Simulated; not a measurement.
`NC/C=C\F` + NH₃ → `NCN` + `C=CF`  (substitution at a C–C bond)

Isolated molecules relaxed with PBE0-D4/def2-TZVP; ΔE leaves out vibrations. CBS: MP2 limit from def2 TZ/QZ plus the TZ coupled-cluster correction, frozen cores. This one scheme is used for every species. Functionals use def2-TZVPP. B3LYP here is the variant with VWN-RPA as its local correlation; programs differ in this. Each species was taken in one conformer, which may not be the lowest.

`NC/C=C\F`:

Cartesian coordinates in Å:
```
N 0.574 1.458 0.823
C -0.326 0.324 0.645
C 0.361 -0.749 -0.128
C -0.111 -1.354 -1.202
F -1.311 -1.066 -1.728
H 0.144 2.162 1.410
H 0.766 1.892 -0.072
H -1.279 0.572 0.161
H -0.567 -0.062 1.642
H 1.348 -1.050 0.209
H 0.401 -2.128 -1.761
```

NH₃:

Cartesian coordinates in Å:
```
N -0.054 0.265 -0.079
H -0.619 -0.013 0.714
H -0.242 -0.395 -0.824
H 0.915 0.143 0.189
```

`NCN`:

```xyz
9

N     0.775    0.387   -1.023
C    -0.087   -0.452   -0.233
N    -0.707    0.240    0.892
H     0.298    1.256   -1.236
H     1.615    0.626   -0.511
H     0.500   -1.333    0.062
H    -0.899   -0.813   -0.871
H    -1.460   -0.312    1.286
H    -0.034    0.400    1.633
```

`C=CF`:

```xyz
6

C     0.586   -0.375   -0.084
C    -0.476    0.377    0.110
F    -1.683    0.043   -0.356
H     0.529   -1.305   -0.635
H     1.539   -0.057    0.316
H    -0.495    1.318    0.649
```

```csv
level,ΔE (kJ/mol),difference from CCSD(T)/CBS
PBE-D4,27.9,-3.5
B3LYP-D4,27.3,-4.1
ωB97X-V,27.2,-4.2
ωB97M-V,28.3,-3.1
B2PLYP,27.1,-4.3
PBE,25.7,-5.7
r2SCAN,27.9,-3.5
PBE0,27.1,-4.3
B3LYP,23.9,-7.5
HF/def2-TZVPP,22.1,-9.3
SCS-MP2/def2-TZVPP,30.1,-1.3
CCSD/def2-TZVPP,28.8,-2.6
CCSD(T)/def2-TZVPP,29.7,-1.7
MP2/def2-QZVPP,34.3,2.9
MP2/CBS(def2),35.0,3.6
CCSD/CBS(def2),30.5,-0.9
CCSD(T)/CBS,31.4,0
```

Largest T1 diagnostic among the species: 0.012.

The D4 term adds +3.3 kJ/mol with B3LYP and +2.1 kJ/mol with PBE0; it sums over pairs of atoms, weighted by their polarisabilities, and B3LYP, whose exchange is more repulsive, gets the larger term. In def2-TZVPP, CCSD(T) changes the Hartree–Fock value by +7.6 kJ/mol (the triples alone add +0.9 kJ/mol) and MP2 changes it by +11.2 kJ/mol.

CCSD(T)/CBS has its own doubt, a few kJ/mol and more with outer-core shells, so smaller differences from it don't rank the levels.

Wall-clock times of runs on species here (4 to 11 atoms): PBE0-D4/def2-TZVPP single point (4 runs), 0.46 to 2.1 s each on 2 to 4 threads; B3LYP-D4/def2-TZVPP single point (4 runs), 0.83 to 3.3 s each on 2 to 4 threads; wB97X-V/def2-TZVPP single point (4 runs), 1.9 to 6 s each on 2 to 4 threads; CCSD(T)/def2-QZVPP single point, 10 s on 2 threads; MP2/def2-QZVPP single point (3 runs), 5.5 to 19 s each on 2 to 4 threads; PBE0-D4/def2-TZVP vibrational analysis (3 runs), 7.5 to 65 s each on 2 threads. They ran on various AMD EPYC and Arm Neoverse processors (where recorded). Some hosts were shared with other jobs. The program was a development build.
